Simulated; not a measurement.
Abridged output of a molecular run:

```
Functional definition: HF
1558 factors; integrals over basis functions are off by at most 9.2e-4 eV
mean field evaluation 1: about -5275.6213 eV, gradient 3.5e1 eV
mean field evaluation 2: about -5275.9132 eV, gradient 3.5e1 eV
mean field evaluation 4: about -5279.4611 eV, gradient 3.5e0 eV
mean field evaluation 8: about -5279.5055 eV, gradient 3.2e-1 eV
mean field -5279.50585356 eV, -194.0182615407 hartree, gradient 1.1e-6 eV, S^2 0.000000; 0 other end points of the search recorded, 0 dependent functions left out
5 core orbitals not correlated: weight in the atoms' cores, before any rotation towards them, 1.000 or more for the frozen orbitals, at most 0.000 for the correlated occupied ones
reference -5279.50585356 eV, -194.0182615407 hartree; 14, 14 occupied and 248, 248 virtual orbitals, 1558 factors
second order -22.47006865 eV of doubles, -0.00000000 eV of singles
cycle   1  -22.90224768 eV  change   -4.3e-1 eV  update   1.0e-1
cycle   2  -23.48835064 eV  change   -5.9e-1 eV  update   3.0e-2
cycle   3  -23.60278472 eV  change   -1.1e-1 eV  update   1.3e-2
cycle   4  -23.60332768 eV  change   -5.4e-4 eV  update   3.4e-3
cycle   5  -23.60509139 eV  change   -1.8e-3 eV  update   1.3e-3
cycle   6  -23.60534932 eV  change   -2.6e-4 eV  update   3.5e-4
cycle   7  -23.60538737 eV  change   -3.8e-5 eV  update   9.0e-5
cycle   8  -23.60542257 eV  change   -3.5e-5 eV  update   2.6e-5
cycle   9  -23.60542726 eV  change   -4.7e-6 eV  update   7.9e-6
perturbative correction -1.03975179 eV, -0.0382101737 hartree
Total energy: -5304.15103262 eV, -194.9239551661 hartree
```

Its atoms:

```xyz
13

C    -2.6991   -0.2742    0.3771
C    -1.2497   -0.3147    0.3205
C    -0.0486   -0.3527    0.2771
C     1.4043   -0.3750    0.2061
C     1.9739    0.7260   -0.6843
H    -3.1359   -1.1685   -0.0746
H    -3.0890    0.5951   -0.1586
H    -3.0512   -0.2153    1.4102
H     1.8140   -0.2812    1.2178
H     1.7300   -1.3539   -0.1624
H     1.6008    0.6299   -1.7054
H     1.6858    1.7114   -0.3138
H     3.0645    0.6731   -0.7098
```

Task: Which basis set was used?
A. cc-pV(Q+d)Z
B. def2-TZVPP
C. def2-TZVPPD
D. cc-pV(D+d)Z

Result: B. It gives 267 functions.

Task: Write the keys of the input that set method, charge and spin (a neutral closed shell needs none for the last two).

Result: 
```yaml
correlation: {method: ccsd_t}
```

Wall-clock time of a run on this molecule (13 atoms): CCSD(T)/def2-TZVPP single point, 96 s. It ran on 4 threads of Intel Xeon Platinum 8488C. The host was shared, and the program was a development build.
